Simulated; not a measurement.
**Molecular dynamics of CH3SSi**

input.yaml

```yaml
crystal:
  periodic: [false, false, false]
  atoms:
    - { symbol: Si, position_ang: [-0.856383, 0.353902, -0.79593] }
    - { symbol: C, position_ang: [0.112769, -0.486447, 0.345028] }
    - { symbol: S, position_ang: [1.081898, -0.356086, 1.796463] }
    - { symbol: H, position_ang: [-1.67661, -0.441024, -1.753136] }
    - { symbol: H, position_ang: [-0.917376, 1.847189, -0.920539] }
    - { symbol: H, position_ang: [2.255712, -0.917525, 1.328114] }
magnetization:
  spin_polarized: true
  initial_magnetization: 1
basis:
  gaussian: { orbitals: "6-31G" }
hamiltonian:
  xc: pbe0
  dispersion: d4
md:
  timestep: 0.5
  n_steps: 155
  ensemble: nve
  temperature: 500.0
  initial_velocities: maxwell_boltzmann
  seed: 15751
  masses: [{ species: H, mass: 2.014 }]
```

Command:

```bash
$ dft run input.yaml --threads 1 --pin off --max-ram 2048MiB --backend cpu --events-out ev --progress --plain --runs-dir out
```

It starts from a relaxed structure.

Output, in part (one step line in 6, the closing report, with atoms numbered from 0):

```
md step     0: t =     0.00 fs  T =   500.0 K  F+E_penalty+E_count = -19783.77677112 eV  E_kin = 0.258520 eV  conserved = -19783.51825112 eV  (44 SCF iters)
md step     6: t =     3.00 fs  T =   345.8 K  F+E_penalty+E_count = -19783.69662996 eV  E_kin = 0.178811 eV  conserved = -19783.51781927 eV  (30 SCF iters)
md step    12: t =     6.00 fs  T =   194.8 K  F+E_penalty+E_count = -19783.61828116 eV  E_kin = 0.100695 eV  conserved = -19783.51758642 eV  (30 SCF iters)
md step    18: t =     9.00 fs  T =   280.2 K  F+E_penalty+E_count = -19783.66272523 eV  E_kin = 0.144899 eV  conserved = -19783.51782672 eV  (31 SCF iters)
md step    24: t =    12.00 fs  T =   368.7 K  F+E_penalty+E_count = -19783.70884312 eV  E_kin = 0.190644 eV  conserved = -19783.51819958 eV  (33 SCF iters)
md step    30: t =    15.00 fs  T =   184.7 K  F+E_penalty+E_count = -19783.61320786 eV  E_kin = 0.095480 eV  conserved = -19783.51772794 eV  (30 SCF iters)
md step    36: t =    18.00 fs  T =   165.3 K  F+E_penalty+E_count = -19783.60309858 eV  E_kin = 0.085479 eV  conserved = -19783.51761962 eV  (30 SCF iters)
md step    42: t =    21.00 fs  T =   378.8 K  F+E_penalty+E_count = -19783.71412882 eV  E_kin = 0.195875 eV  conserved = -19783.51825398 eV  (35 SCF iters)
md step    48: t =    24.00 fs  T =   294.3 K  F+E_penalty+E_count = -19783.67004806 eV  E_kin = 0.152152 eV  conserved = -19783.51789633 eV  (28 SCF iters)
md step    54: t =    27.00 fs  T =   145.5 K  F+E_penalty+E_count = -19783.59284069 eV  E_kin = 0.075232 eV  conserved = -19783.51760837 eV  (30 SCF iters)
md step    60: t =    30.00 fs  T =   213.7 K  F+E_penalty+E_count = -19783.62825271 eV  E_kin = 0.110479 eV  conserved = -19783.51777333 eV  (30 SCF iters)
md step    66: t =    33.00 fs  T =   336.3 K  F+E_penalty+E_count = -19783.69204115 eV  E_kin = 0.173876 eV  conserved = -19783.51816501 eV  (34 SCF iters)
md step    72: t =    36.00 fs  T =   189.2 K  F+E_penalty+E_count = -19783.61573779 eV  E_kin = 0.097826 eV  conserved = -19783.51791212 eV  (31 SCF iters)
md step    78: t =    39.00 fs  T =    65.8 K  F+E_penalty+E_count = -19783.55152302 eV  E_kin = 0.034042 eV  conserved = -19783.51748147 eV  (30 SCF iters)
md step    84: t =    42.00 fs  T =   273.6 K  F+E_penalty+E_count = -19783.65963796 eV  E_kin = 0.141460 eV  conserved = -19783.51817805 eV  (34 SCF iters)
md step    90: t =    45.00 fs  T =   270.9 K  F+E_penalty+E_count = -19783.65806155 eV  E_kin = 0.140074 eV  conserved = -19783.51798730 eV  (31 SCF iters)
md step    96: t =    48.00 fs  T =   128.8 K  F+E_penalty+E_count = -19783.58421994 eV  E_kin = 0.066591 eV  conserved = -19783.51762890 eV  (30 SCF iters)
md step   102: t =    51.00 fs  T =   181.6 K  F+E_penalty+E_count = -19783.61157718 eV  E_kin = 0.093886 eV  conserved = -19783.51769142 eV  (29 SCF iters)
md step   108: t =    54.00 fs  T =   365.4 K  F+E_penalty+E_count = -19783.70702152 eV  E_kin = 0.188914 eV  conserved = -19783.51810751 eV  (31 SCF iters)
md step   114: t =    57.00 fs  T =   308.9 K  F+E_penalty+E_count = -19783.67782907 eV  E_kin = 0.159735 eV  conserved = -19783.51809381 eV  (43 SCF iters)
md step   120: t =    60.00 fs  T =   113.2 K  F+E_penalty+E_count = -19783.57597738 eV  E_kin = 0.058522 eV  conserved = -19783.51745562 eV  (29 SCF iters)
md step   126: t =    63.00 fs  T =   254.3 K  F+E_penalty+E_count = -19783.64952858 eV  E_kin = 0.131465 eV  conserved = -19783.51806329 eV  (30 SCF iters)
md step   132: t =    66.00 fs  T =   290.2 K  F+E_penalty+E_count = -19783.66809586 eV  E_kin = 0.150038 eV  conserved = -19783.51805775 eV  (30 SCF iters)
md step   138: t =    69.00 fs  T =   135.4 K  F+E_penalty+E_count = -19783.58767749 eV  E_kin = 0.070023 eV  conserved = -19783.51765463 eV  (27 SCF iters)
md step   144: t =    72.00 fs  T =   144.7 K  F+E_penalty+E_count = -19783.59248286 eV  E_kin = 0.074839 eV  conserved = -19783.51764424 eV  (30 SCF iters)
md step   150: t =    75.00 fs  T =   332.5 K  F+E_penalty+E_count = -19783.68993643 eV  E_kin = 0.171935 eV  conserved = -19783.51800158 eV  (31 SCF iters)
md step   155: t =    77.50 fs  T =   382.0 K  F+E_penalty+E_count = -19783.71572570 eV  E_kin = 0.197533 eV  conserved = -19783.51819235 eV  (44 SCF iters)
Total energy: -19783.71575166 eV, -727.0381439894 hartree
Atom 0 at    -0.849003     0.357750    -0.832605 Å, force     0.355127    -0.139355     0.625095 eV/Å
Atom 1 at     0.046051    -0.443961     0.405015 Å, force    -0.015720     0.183581    -0.000558 eV/Å
Atom 2 at     1.099496    -0.411529     1.818146 Å, force    -0.023789     0.095336    -0.352780 eV/Å
Atom 3 at    -1.813038    -0.426278    -1.604697 Å, force    -0.272274    -0.352611    -0.345610 eV/Å
Atom 4 at    -0.850840     1.813028    -1.128593 Å, force     0.092459     0.281460     0.017554 eV/Å
Atom 5 at     2.340449    -0.322581     1.196255 Å, force    -0.135803    -0.068411     0.056299 eV/Å
Dipole moment:     0.146426     0.212494    -0.278566 e Å
```

All steps were run. The conserved energy stayed within 0.14 meV per atom of its start (net change 0.0098 meV per atom), so the integration is sound. The temperature averaged 0.46 of the 500 K drawn at the start: a run that starts near a minimum puts about half its kinetic energy into the potential. A run of 0.077 ps of so small a system gives no equilibrium averages. Limits of this set-up: no polarisation functions.

The same pairs are bonded in the first frame and the last. Pairs count as bonded within 1.25 times the sum of covalent radii (0.12 Å more for H–H).

Last frame:

```xyz
6
Properties=species:S:1:pos:R:3
Si -0.849 0.358 -0.833
C 0.046 -0.444 0.405
S 1.099 -0.411 1.818
H -1.813 -0.426 -1.605
H -0.851 1.813 -1.129
H 2.340 -0.323 1.196
```

Run time: 5.2 min on 1 thread of Arm Neoverse V2, with other jobs on the host, peak memory 0.2 GiB.
